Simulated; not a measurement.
We consider antifluorite Na2Se, described by RPBE (PAW).

Numerical settings: plane-wave cutoff 520 eV, 8×8×8 k mesh, Fermi–Dirac smearing 0.01 eV, scalar-relativistic PAW data made under PBE.

Energies at three volumes about the minimum:

```json
[
 {"V (Å³/atom)": "27.604", "E − E_lowest (meV/atom)": "0.76"},
 {"V (Å³/atom)": "28.167", "E − E_lowest (meV/atom)": "0.00"},
 {"V (Å³/atom)": "28.731", "E − E_lowest (meV/atom)": "0.75"}
]
```

Problem. Fit a parabola by hand: where is the minimum, what lattice constant follows, and what is the bulk modulus?

Solution. Slopes: (0.00 − 0.76)/(28.167 − 27.604) = -1.350 and (0.75 − 0.00)/(28.731 − 28.167) = 1.330 meV/Å³. Curvature E″ = 2 × (1.330 − (-1.350))/(28.731 − 27.604) = 4.756 meV/Å⁶. From the middle of the first interval, the slope vanishes at V0 = 27.8855 − (-1.350)/4.756 = 28.169 Å³/atom. B = V0 E″ = 28.169 × 4.756 meV/Å³ × 0.1602 GPa per meV/Å³ = 21.5 GPa. With 12 atoms in the cube, a = (12 × 28.169)^(1/3) = 6.966 Å. The full Birch–Murnaghan fit to all volumes gives V0 = 28.159 Å³/atom and B0 = 21.5 GPa.

Note: the volume lies 7 % above that of the published cell.

The program is a first-principles code.
